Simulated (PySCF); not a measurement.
Geometries of 6 isomers of C6H7N, from PBE0-D3(BJ)/def2-SVP geometry optimisation, gas phase in PySCF 2.14.0. One conformer each, no zero-point energy, no frequencies.

Question: Which is lowest in electronic energy at this level?
A.
```xyz
14
angstrom
C      2.257   -0.305    0.196
C      0.764   -0.208    0.095
C      0.119    1.039    0.081
C     -1.266    1.085   -0.013
C     -1.973   -0.114   -0.092
C     -1.246   -1.301   -0.072
N      0.080   -1.351    0.018
H      2.749    0.207   -0.646
H      2.625    0.164    1.122
H      2.554   -1.361    0.191
H      0.707    1.959    0.145
H     -1.790    2.044   -0.025
H     -3.062   -0.129   -0.168
H     -1.765   -2.266   -0.132
```
B.
```xyz
14
angstrom
C     -2.048    0.155    0.078
C     -0.560   -0.020    0.022
C      0.325    1.031    0.280
C      1.697    0.800    0.241
C      2.145   -0.485   -0.060
N      1.322   -1.498   -0.315
C      0.015   -1.263   -0.275
H     -2.560   -0.548   -0.595
H     -2.344    1.176   -0.201
H     -2.428   -0.031    1.096
H     -0.062    2.028    0.509
H      2.410    1.604    0.437
H      3.219   -0.703   -0.099
H     -0.638   -2.117   -0.497
```
C.
```xyz
14
angstrom
N      2.338   -0.208    0.163
C      0.968   -0.085    0.052
C      0.309    1.081    0.481
C     -1.076    1.180    0.411
C     -1.845    0.127   -0.085
C     -1.199   -1.032   -0.512
C      0.186   -1.142   -0.447
H      2.777   -0.903   -0.426
H      2.864    0.654    0.222
H      0.898    1.914    0.875
H     -1.562    2.099    0.750
H     -2.933    0.210   -0.138
H     -1.781   -1.869   -0.906
H      0.678   -2.059   -0.783
```
D.
```xyz
14
angstrom
N      2.710    1.250   -0.216
C      1.686    0.763    0.031
C      0.416    0.184    0.333
C     -0.814    0.959    0.815
C     -1.709    0.076   -0.094
C     -0.477   -0.690   -0.560
C      0.242   -1.288    0.597
H     -0.993    0.917    1.900
H     -0.796    2.009    0.496
H     -2.182    0.655   -0.897
H     -2.481   -0.531    0.404
H     -0.268   -1.001   -1.586
H     -0.307   -1.596    1.494
H      1.107   -1.907    0.352
```
E.
```xyz
14
angstrom
C      1.958   -0.121    0.137
C      0.464   -0.024    0.079
C     -0.184    1.205   -0.079
C     -1.575    1.239   -0.157
N     -2.346    0.157   -0.088
C     -1.733   -1.014    0.065
C     -0.350   -1.158    0.154
H      2.376   -0.247   -0.876
H      2.405    0.789    0.564
H      2.284   -0.983    0.735
H      0.390    2.134   -0.138
H     -2.091    2.199   -0.279
H     -2.379   -1.899    0.124
H      0.089   -2.151    0.283
```
F.
```xyz
14
angstrom
N      3.330    0.538   -1.500
C      2.537    0.123   -0.761
C      1.561   -0.386    0.143
C      0.269   -0.043    0.042
C     -0.495    0.859   -0.891
C     -1.790    0.511   -0.114
C     -0.966   -0.405    0.827
H      1.906   -1.072    0.922
H     -0.179    1.914   -0.853
H     -0.467    0.545   -1.947
H     -2.549   -0.015   -0.710
H     -2.270    1.364    0.383
H     -1.227   -1.476    0.796
H     -0.936   -0.098    1.884
```

Answer: C. That is `Nc1ccccc1`, 4.1 kcal/mol below the next.

```tsv
SMILES	atoms numbered as above	E (Eh)	relative (kcal/mol)	relative (kJ/mol)	dipole (D)
Nc1ccccc1	[NH2:1][c:2]1[cH:3][cH:4][cH:5][cH:6][cH:7]1	-287.07304	0.0	0.0	1.90
Cc1ccccn1	[CH3:1][c:2]1[cH:3][cH:4][cH:5][cH:6][n:7]1	-287.06652	4.1	17.1	1.87
Cc1ccncc1	[CH3:1][c:2]1[cH:3][cH:4][n:5][cH:6][cH:7]1	-287.06494	5.1	21.3	2.70
Cc1cccnc1	[CH3:1][c:2]1[cH:3][cH:4][cH:5][n:6][cH:7]1	-287.06406	5.6	23.6	2.41
N#CC=C1CCC1	[N:1]#[C:2][CH:3]=[C:4]1[CH2:5][CH2:6][CH2:7]1	-286.99870	46.7	195.2	4.72
N#C[C@@]12CC[C@@H]1C2	[N:1]#[C:2][C@@:3]12[CH2:4][CH2:5][C@@H:6]1[CH2:7]2	-286.99252	50.5	211.4	4.24
```

As drawn, the lowest has an aromatic ring and an N–H bond, which the highest lacks; the highest has a three-membered ring, a four-membered ring and a C≡N group, which the lowest lacks.

Time and hardware: 6 timed runs behind this (PBE0-D3(BJ)/def2-SVP geometry optimisation; inputs of 14 atoms) needed 21 to 58 s of wall time each (median 28 s), on one thread of various Arm Neoverse and Intel Xeon processors (where recorded). Some hosts were shared with other jobs.
